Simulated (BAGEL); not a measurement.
# RI-MP2/def2-SVP (density fitting with cc-pvqz-jkfit) run of H2SO4 (sulfuric acid)

Aim: the energy change on altering one bond length of H2SO4 (sulfuric acid) at RI-MP2/def2-SVP (density fitting with cc-pvqz-jkfit), from 2 runs. 

Program for the calculation: BAGEL 1.2.2.

6 further runs of the same task are left out: 6 that didn't finish.

## (1) The system as given

The species is H2SO4 (7 atoms), meant as a singlet with charge 0. SMILES: `O=S(=O)(O)O`. The coordinates come from a PBE0-D4/def2-TZVP relaxation. This is one conformer, not always the lowest.

Bond lengths: O1–S2 1.409 Å, S2–O3 1.426 Å, S2–O4 1.579 Å, S2–O5 1.580 Å, O4–H6 0.966 Å, O5–H7 0.966 Å. Angles: O1–S2–O3 123.8°, O1–S2–O4 106.4°, O1–S2–O5 106.5°, O3–S2–O4 108.0°, O3–S2–O5 107.9°, O4–S2–O5 102.2°, S2–O4–H6 108.8°, S2–O5–H7 108.8°.

## (2) A single-point energy at RI-MP2/def2-SVP (density fitting with cc-pvqz-jkfit)

File calc.json:

```json
{ "bagel" : [

{
  "title" : "molecule",
  "basis" : "svp",
  "df_basis" : "cc-pvqz-jkfit",
  "angstrom" : true,
  "geometry" : [
    { "atom" : "O", "xyz" : [       0.378560,      -1.582120,       0.852810 ] },
    { "atom" : "S", "xyz" : [      -0.025180,      -0.469810,       0.088090 ] },
    { "atom" : "O", "xyz" : [      -0.941220,      -0.546190,      -1.001730 ] },
    { "atom" : "O", "xyz" : [      -0.574200,       0.600630,       1.111480 ] },
    { "atom" : "O", "xyz" : [       1.296500,       0.218440,      -0.436390 ] },
    { "atom" : "H", "xyz" : [      -1.246070,       1.137720,       0.671090 ] },
    { "atom" : "H", "xyz" : [       1.111610,       0.641340,      -1.285360 ] }
  ]
},

{
  "title" : "hf"
},

{
  "title" : "mp2",
  "ncore" : 9
}

]}
```

The run is started by

```
$ BAGEL_NUM_THREADS=1 BAGEL calc.json > calc.out
```

Log:

```text
* using 1 threads per process

  ===============================================================
  ===============================================================

  *** Geometry ***

  { "atom" : "O", "xyz" : [      0.715375,     -2.989773,      1.611577 ] },
  { "atom" : "S", "xyz" : [     -0.047583,     -0.887812,      0.166466 ] },
  { "atom" : "O", "xyz" : [     -1.778648,     -1.032150,     -1.892995 ] },
  { "atom" : "O", "xyz" : [     -1.085081,      1.135026,      2.100393 ] },
  { "atom" : "O", "xyz" : [      2.450030,      0.412792,     -0.824658 ] },
  { "atom" : "H", "xyz" : [     -2.354731,      2.149979,      1.268176 ] },
  { "atom" : "H", "xyz" : [      2.100638,      1.211957,     -2.428978 ] },

  Number of auxiliary basis functions:      674

  Since a DF basis is specified, we compute 2- and 3-index integrals:
    o Being stored without compression. Storage requirement is 0.038 GB

  Number of basis functions:       84
  Number of electrons      :       50

    * METHOD: MOLECULE                             0.48

  *** RHF ***

  === Nuclear Repulsion ===
   290.8838037208

      * DIIS with orbital gradients will be used.

  === RHF iteration (svp) ===
      0       -697.30785369          0.02716170           0.14
      1       -697.52868544          0.01808768           0.12
      2       -697.67738117          0.00148005           0.14
      3       -697.67854291          0.00069820           0.14
      4       -697.67882392          0.00010858           0.13
      5       -697.67883348          0.00003318           0.11
      6       -697.67883452          0.00001073           0.11
      7       -697.67883465          0.00000380           0.14
      8       -697.67883466          0.00000182           0.14
      9       -697.67883466          0.00000041           0.14
     10       -697.67883466          0.00000020           0.14
     11       -697.67883466          0.00000006           0.14
     12       -697.67883466          0.00000003           0.14
     13       -697.67883466          0.00000001           0.13
    * SCF iteration converged.

    * Permanent dipole moment:
           (    0.241070,    -1.574481,     0.692108) a.u.

    * METHOD: HF                                   2.08

  *** RHF ***

  === Nuclear Repulsion ===
   290.8838037208

      * DIIS with orbital gradients will be used.

  === RHF iteration (svp) ===
      0       -697.67883466          0.00000000           0.14
    * SCF iteration converged.

    * Permanent dipole moment:
           (    0.241070,    -1.574481,     0.692108) a.u.

  === DF-MP2 calculation ===

    * freezing 9 orbitals
    * 3-index integral transformation done
    * assembly done

      MP2 correlation energy:   -0.8801310012      0.10

      MP2 total energy:       -698.5589656653

    * METHOD: MP2                                  0.36

  ===============================================================
```

Run time: 3.3 s. Hardware: 1 thread of Arm Neoverse V2, shared host; peak memory 0.14 GiB.

## (3) The distorted shape

File input.json:

```json
{ "bagel": [

{
  "title": "molecule",
  "basis": "svp",
  "df_basis": "cc-pvqz-jkfit",
  "angstrom": true,
  "geometry": [
    { "atom": "O", "xyz": [    1.111397,   -1.521016,    1.724672 ] },
    { "atom": "S", "xyz": [    0.707657,   -0.408706,    0.959952 ] },
    { "atom": "O", "xyz": [   -0.941220,   -0.546190,   -1.001730 ] },
    { "atom": "O", "xyz": [    0.158637,    0.661734,    1.983342 ] },
    { "atom": "O", "xyz": [    2.029337,    0.279544,    0.435472 ] },
    { "atom": "H", "xyz": [   -0.513233,    1.198824,    1.542952 ] },
    { "atom": "H", "xyz": [    1.844447,    0.702444,   -0.413498 ] }
  ]
},
{
  "title": "hf",
  "charge": 0
},
{
  "title": "mp2",
  "charge": 0,
  "ncore": 9
}

]}
```

The run is started by

```
$ BAGEL_NUM_THREADS=1 BAGEL input.json > input.out
```

Log:

```text
* using 1 threads per process

  ===============================================================
  ===============================================================

  *** Geometry ***

  { "atom" : "O", "xyz" : [      2.100236,     -2.874304,      3.259158 ] },
  { "atom" : "S", "xyz" : [      1.337278,     -0.772342,      1.814046 ] },
  { "atom" : "O", "xyz" : [     -1.778648,     -1.032150,     -1.892995 ] },
  { "atom" : "O", "xyz" : [      0.299780,      1.250496,      3.747973 ] },
  { "atom" : "O", "xyz" : [      3.834891,      0.528262,      0.822923 ] },
  { "atom" : "H", "xyz" : [     -0.969870,      2.265449,      2.915757 ] },
  { "atom" : "H", "xyz" : [      3.485500,      1.327427,     -0.781398 ] },

  Number of auxiliary basis functions:      674

  Since a DF basis is specified, we compute 2- and 3-index integrals:
    o Being stored without compression. Storage requirement is 0.038 GB

  Number of basis functions:       84
  Number of electrons      :       50

    * METHOD: MOLECULE                             0.48

  *** RHF ***

  === Nuclear Repulsion ===
   257.0025577431

      * DIIS with orbital gradients will be used.

  === RHF iteration (svp) ===
      0       -696.49261777          0.03390714           0.13
      1       -690.77130570          0.06621573           0.14
      2       -696.84057133          0.02374798           0.14
      3       -697.34106964          0.00912576           0.14
      4       -697.45042803          0.00436082           0.14
      5       -697.48597464          0.00157666           0.14
      6       -697.49076767          0.00067061           0.13
      7       -697.49132208          0.00026187           0.13
      8       -697.49139329          0.00008943           0.14
      9       -697.49140093          0.00004747           0.15
     10       -697.49140399          0.00002746           0.15
     11       -697.49140604          0.00002396           0.15
     12       -697.49140849          0.00002212           0.15
     13       -697.49141282          0.00001971           0.14
     14       -697.49142036          0.00001404           0.12
     15       -697.49142562          0.00000613           0.14
     16       -697.49142629          0.00000273           0.15
     17       -697.49142634          0.00000107           0.14
     18       -697.49142634          0.00000042           0.15
     19       -697.49142634          0.00000021           0.15
     20       -697.49142634          0.00000010           0.14
     21       -697.49142634          0.00000007           0.14
     22       -697.49142634          0.00000006           0.13
     23       -697.49142634          0.00000006           0.14
     24       -697.49142634          0.00000005           0.14
     25       -697.49142634          0.00000004           0.13
     26       -697.49142634          0.00000002           0.12
     27       -697.49142634          0.00000001           0.13
    * SCF iteration converged.

    * Permanent dipole moment:
           (    0.535276,    -1.519479,     1.034524) a.u.

    * METHOD: HF                                   4.10

  *** RHF ***

  === Nuclear Repulsion ===
   257.0025577431

      * DIIS with orbital gradients will be used.

  === RHF iteration (svp) ===
      0       -697.49142634          0.00000001           0.14
    * SCF iteration converged.

    * Permanent dipole moment:
           (    0.535276,    -1.519479,     1.034524) a.u.

  === DF-MP2 calculation ===

    * freezing 9 orbitals
    * 3-index integral transformation done
    * assembly done

      MP2 correlation energy:   -0.8288865721      0.10

      MP2 total energy:       -698.3203129160

    * METHOD: MP2                                  0.40

  ===============================================================
```

Run time: 5.4 s. Hardware: 1 thread of Arm Neoverse V2, shared host; peak memory 0.14 GiB.

## (4) Summary of results

At RI-MP2/def2-SVP (density fitting with cc-pvqz-jkfit), 9 core orbitals frozen:

```
                                                         quantity          value
                                        first shape: total energy  -698.55897 Eh
         first shape: correlation energy (9 core orbitals frozen)     -880.1 mEh
                                    distorted shape: total energy  -698.32031 Eh
     distorted shape: correlation energy (9 core orbitals frozen)     -828.9 mEh
energy change with the S2–O3 bond stretched from 1.426 to 2.566 Å       6.494 eV
```

One bond (distorted shape) is far stretched, which a spin-restricted single reference describes badly; perturbation theory on it can break down and give far too much correlation. With the S2–O3 bond stretched from 1.426 to 2.566 Å the energy rises by 6.49 eV (150 kcal/mol). The first shape isn't relaxed at this level, so the change isn't measured from a minimum. A restricted reference can't describe the breaking bond well at this length.
